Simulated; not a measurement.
A made-up structure of C$_{2}$H$_{3}$OS (charge +1), closed shell:

C1  (-0.703, 1.157, 0.790)
C2  (0.044, 0.273, 0.248)
O3  (0.804, -0.533, -0.224)
S4  (0.312, -1.750, -1.415)
H5  (1.166, -0.595, 0.674)
H6  (-0.815, 2.134, 0.323)
H7  (1.578, -2.213, -1.444)
(Å)

It is relaxed with PBE-D4/def2-SVP and then PBE0-D4/def2-TZVP. Atoms count as bonded within 1.22 times the sum of their covalent radii (H–H: 0.88 Å). The end point is not checked to be a true minimum.

(1) Does its bonding change? (Judge from chemistry; the calculation decides.)

Answers

(1) Computed: No: no bond forms or breaks.

Where it ends: The first stage lowers the energy by 2.51 eV in 8 steps. It ends as C₂H₃OS ([CH][C][OH][SH]), total charge +1:
C1  (-0.526, 1.367, 0.297)
C2  (0.132, 0.378, 0.217)
O3  (0.874, -0.725, 0.080)
S4  (0.382, -2.038, -1.049)
H5  (1.251, -1.064, 0.918)
H6  (-1.105, 2.261, 0.387)
H7  (1.378, -1.707, -1.898)
(Å)

Labels in which every atom is bracketed show which atoms are joined, not bond orders.

For scale, one of the runs: PBE0-D4/def2-TZVP relaxation, 148 basis functions, launched by `dft run in.yaml --threads 2 --pin off --events-out ev --progress --plain --max-ram 4352MiB`. The run took about 22 s on 2 CPU threads of a Oxide Virtual Turin-like (shared host).
